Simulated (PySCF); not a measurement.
# PN (phosphorus nitride): r2SCAN/STO-6G

Aim: the vertical singlet–triplet gap of PN (phosphorus nitride) at r2SCAN/STO-6G, from 2 runs. Input form: a Python script.

The calculation is run with PySCF 2.14.0.

14 further runs of the same task are left out: 4 that didn't finish, 10 set aside as unsound or not needed.

## 1. The system as given

PN: 2 atoms, total charge 0, spin state singlet. SMILES: `N#P`. Geometry: the measured bond length.

Bond lengths: N1–P2 1.491 Å.

## 2. A single-point energy at r2SCAN/STO-6G

The input, run.py:

```python
from pyscf import gto, dft

mol = gto.M(
    atom='''
N      0.000000     0.000000     0.000000
P      0.000000     0.000000     2.817328
''',
    basis='sto-6g',
    spin=0,
    verbose=3,
    max_memory=1860,
    unit='bohr',
)

myscf = dft.RKS(mol)
myscf.xc = 'r2scan'
myscf.grids.level = 5
myscf.conv_tol = 1e-10
myscf.kernel()
if not myscf.converged:
    myscf = myscf.newton().run(myscf.mo_coeff, myscf.mo_occ)

energy = myscf.e_tot
print('E(%s) = %.9f' % ('R2SCAN', energy))
```

The run is started by

```console
$ OMP_NUM_THREADS=1 python run.py
```

What it wrote:

```text
converged SCF energy = -394.620164700502
E(R2SCAN) = -394.620164701
```

Wall time 2 s (1 thread of Arm Neoverse V1, shared host); peak memory 0.16 GiB.

## 3. The triplet

The input, run.py:

```python
from pyscf import gto, dft

system = gto.M(
    atom=[
    ('N', (0.000000, 0.000000, 0.000000)),
    ('P', (0.000000, 0.000000, 1.490866)),
],
    spin=2,
    max_memory=1860,
    charge=0,
    basis='sto-6g',
    verbose=3,
)

mf = dft.UKS(system, xc='r2scan')
mf.conv_tol = 1e-10
mf.grids.level = 5
mf.kernel()
if not mf.converged:
    mf = mf.newton().run(mf.mo_coeff, mf.mo_occ)

e_final = mf.e_tot
print('E = %.10f Eh' % e_final)
```

The run is started by

```console
$ OMP_NUM_THREADS=1 python run.py
```

What it wrote:

```text
WARN: HOMO -0.0417664911999863 >= LUMO -0.291868876277683

WARN: HOMO 0.192530651054727 >= LUMO 0.0543455248550446

WARN: HOMO 0.0178375716194817 >= LUMO -0.112337699656707

WARN: HOMO 0.0222573221583776 >= LUMO -0.10717225202127

WARN: HOMO 0.0207979522287348 >= LUMO -0.104731657209769

WARN: HOMO 0.0211374595080732 >= LUMO -0.103020868873688

WARN: HOMO 0.0211362304802899 >= LUMO -0.103056137400812

WARN: HOMO 0.0211367507366452 >= LUMO -0.103084983028923

WARN: HOMO 0.0211351203305921 >= LUMO -0.103086737978023

WARN: HOMO 0.0211354460141915 >= LUMO -0.10308547950047

WARN: HOMO 0.0211354536814422 >= LUMO -0.103085153020307

WARN: HOMO 0.0211354659208959 >= LUMO -0.103085085168963

WARN: HOMO 0.0211354659288813 >= LUMO -0.103085082935245

converged SCF energy = -394.450033171569  <S^2> = 2.0115654  2S+1 = 3.0077004
E = -394.4500331716 Eh
```

Wall time 3.6 s (1 thread of Arm Neoverse V1, shared host); peak memory 0.18 GiB.

## 4. Results

Level: r2SCAN/STO-6G.

| quantity | value |
| --- | --- |
| singlet: total energy | -394.62016 Eh |
| singlet: dipole moment | 2.02 D |
| singlet: HOMO energy | -4.29 eV |
| singlet: LUMO energy | 1.29 eV |
| singlet: HOMO–LUMO gap | 5.58 eV |
| triplet: total energy | -394.45003 Eh |
| triplet: dipole moment | 1.13 D |
| triplet: HOMO energy (highest over α and β) | 0.58 eV |
| triplet: ⟨S²⟩ | 2.012 |
| vertical energy of the triplet above the singlet | 4.630 eV |

**Reading.** At this shape the triplet lies 4.63 eV (447 kJ/mol) above the singlet. In a minimal basis such a difference can be off by several eV, whatever the method.
